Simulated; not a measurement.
A made-up structure of C2HOS (charge -1), singlet:

```
5
angstrom
S 0.4285 -2.8331 0.4712
C 0.4444 0.0714 0.0302
C -0.7489 0.0360 -0.7004
O 0.2471 -1.2081 -0.0294
H -1.5935 0.1054 0.0045
```

It is relaxed with PBE-D4/def2-SVPD and then PBE0-D4/def2-TZVPD. Atoms count as bonded within 1.22 times the sum of their covalent radii (H–H: 0.88 Å). The end point is not checked to be a true minimum.

(1) Does its bonding change? (Judge from chemistry; the calculation decides.)

Answers

(1) The calculation gives: Yes. Formed: C2–H5, C3–O4; broken: C2–O4, C3–H5.

Where it ends: The first stage lowers the energy by 2.09 eV in 19 steps. It ends as C₂HOS ([CH][C][O][S]), total charge -1:
S1  (-0.266, -3.256, -0.100)
C2  (-0.545, 0.432, 0.050)
C3  (-0.003, -0.642, -0.098)
O4  (0.643, -1.713, -0.271)
H5  (-1.052, 1.351, 0.195)
(Å)

Labels in which every atom is bracketed show which atoms are joined, not bond orders.

For scale, one of the runs: PBE0-D4/def2-TZVPD relaxation, 169 basis functions, launched by `dft run in.yaml --threads 2 --pin off --events-out ev --progress --plain --max-ram 4352MiB`. The run took about 38 s on 2 CPU threads of an AMD EPYC 9R45 (shared host).
